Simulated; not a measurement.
The pair A = HCl (SMILES Cl) (first 2 atoms), B = HCl (SMILES Cl); geometry from B3LYP-D3(BJ)/def2-TZVP.
(charge 0, multiplicity 1):
```xyz
4

Cl    -0.163     0.379    -0.102
H      0.964    -0.229    -0.196
Cl     0.379     0.137     3.600
H      0.006     0.322     2.381
```

Correlated levels freeze the cores. MP2 and its Hartree–Fock in aug-cc-pV(Q+d)Z are density fitted.

Programs: an electronic-structure code (Gaussian orbitals). Each number belongs to the level named beside it.

The counterpoise-corrected interaction energy is E(AB) − E(A in the pair's basis) − E(B in the pair's basis). Total energies (hartree):

```
level                              AB  A in the pair's basis  B in the pair's basis
-----------------------  ------------  ---------------------  ---------------------
HF/aug-cc-pV(T+d)Z       -920.2171589           -460.1085521           -460.1084015
CCSD(T)/aug-cc-pV(T+d)Z  -920.6947717           -460.3461243           -460.3458501
HF/aug-cc-pV(Q+d)Z       -920.2238181           -460.1118671           -460.1117390
CCSD(T)/aug-cc-pV(Q+d)Z  -920.7348465           -460.3659717           -460.3658402
```

Question: Work out the counterpoise-corrected interaction energy at the basis-set limit: extrapolate the CCSD(T) correlation part as X⁻³, take Hartree–Fock from the larger set.

Answer: 
1. Differences (1 hartree = 627.509 kcal/mol): HF/aug-cc-pV(T+d)Z -0.129; CCSD(T)/aug-cc-pV(T+d)Z -1.755; HF/aug-cc-pV(Q+d)Z -0.133; CCSD(T)/aug-cc-pV(Q+d)Z -1.904.
2. Correlation parts, CCSD(T) less HF: -1.627 in aug-cc-pV(T+d)Z (X = 3), -1.771 in aug-cc-pV(Q+d)Z (X = 4).
3. Limit (4³·(-1.771) − 3³·(-1.627))/(4³ − 3³) = -1.877; with HF/aug-cc-pV(Q+d)Z it gives -2.010.
Result: -2.01 kcal/mol, against -1.76 at CCSD(T)/aug-cc-pV(T+d)Z. It is an estimate of this method's limit, not of the exact value.

The program is a quantum-chemistry and plane-wave code.
